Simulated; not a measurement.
`C#CCCS` and `NCCS` differ in one atom or group.

PBE0-D4/def2-TZVP geometries, multiplicity 1. Each molecule was computed in one conformer, which needn't be the lowest.

```
                                                                                  property  `C#CCCS`
                                                       HOMO–LUMO gap (PBE/def2-TZVPP) / eV      5.10
                                                     HOMO energy (ωB97M-V/def2-TZVPP) / eV     -9.09
                                                         LUMO energy (PBE/def2-TZVPP) / eV     -0.50
ideal-gas entropy at 298 K and 1 bar (rigid rotor, harmonic PBE0-D4/def2-TZVP) / J/(mol·K)       327
                                                       LUMO energy (B3LYP/def2-TZVPP) / eV      0.18
                                          size of the dipole moment (B3LYP/def2-TZVPP) / D      1.43
```

**Question.** Give the same properties after the change, and the shifts. (Estimate.)

**Answer.** The calculation gave: 
```
                                                                                  property  `NCCS`  shift
                                                       HOMO–LUMO gap (PBE/def2-TZVPP) / eV    4.97  -0.13
                                                     HOMO energy (ωB97M-V/def2-TZVPP) / eV   -9.07   0.02
                                                         LUMO energy (PBE/def2-TZVPP) / eV   -0.41   0.09
ideal-gas entropy at 298 K and 1 bar (rigid rotor, harmonic PBE0-D4/def2-TZVP) / J/(mol·K)     309    -18
                                                       LUMO energy (B3LYP/def2-TZVPP) / eV    0.22   0.04
                                          size of the dipole moment (B3LYP/def2-TZVPP) / D    2.03   0.60
```

Dipoles are sizes alone; their direction can turn.

B3LYP here is the variant with VWN-RPA as its local correlation; programs differ in this.

Positive LUMOs are unbound, so they and the gaps depend on the basis.

Wall times of runs on species here (11 atoms): PBE0-D4/def2-TZVPP single point (2 runs), 2.5 to 3.3 s each; B97M-V/def2-TZVPP single point (2 runs), 8.5 to 9 s each; wB97M-V/def2-TZVPP single point (2 runs), 10 to 12 s each; PBE0-D4/def2-TZVP relaxation (2 runs), 25 to 28 s each; PBE0-D4/def2-TZVP vibrational analysis (2 runs), 2.4 to 2.5 min each. They ran on 2 to 4 threads of AMD EPYC 7B13 (where recorded). Some hosts were shared, so the times are rough. The program was a development build.
